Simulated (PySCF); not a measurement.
## Two probes of the same atoms: core binding energy and nuclear shielding

Compound: 1-fluoropropane, C3H7F.
Bonds: C1–C2, C2–C3, C3–F4. Hydrogens: H5, H6, H7 on C1; H8, H9 on C2; H10, H11 on C3.

Binding energies: PySCF, delta-SCF UKS SCAN, pcX-2 on the ionised atom, pcseg-1 elsewhere, spin-free X2C. Shieldings: GIAO B3LYP/pcSseg-2, non-relativistic, same geometry.

| atom | isotropic shielding (ppm) |
| --- | --- |
| C1 | 166.6 |
| C2 | 149.0 |
| C3 | 89.7 |

Question: What are the C 1s binding energies of these atoms?

Answer: 
```tsv
atom	environment	C 1s (eV)	isotropic shielding (ppm)
C1	methyl carbon	290.75	166.6
C2	chain CH2 carbon	290.98	149.0
C3	sp3 C–F carbon	293.04	89.7
```

Question: Among the listed atoms, is the one with the highest binding energy also the least shielded?

Answer: Yes: C3 has both (293.04 eV, 89.7 ppm).

By binding energy: C1 < C2 < C3. By shielding: C3 < C2 < C1.

Geometry: PBE0-D3(BJ)/def2-SVP, one conformer, isolated molecule.

The values belong to the conformer `[CH3:1][CH2:2][CH2:3][F:4]`: C1–C2–C3–F4 60°.

Timing: of two timed runs behind this (inputs of 11 atoms), the shorter took 21 s of wall time and the longer 22 s, on one thread (processor not recorded). For example: B3LYP/pcSseg-2 NMR shielding, 22 s.
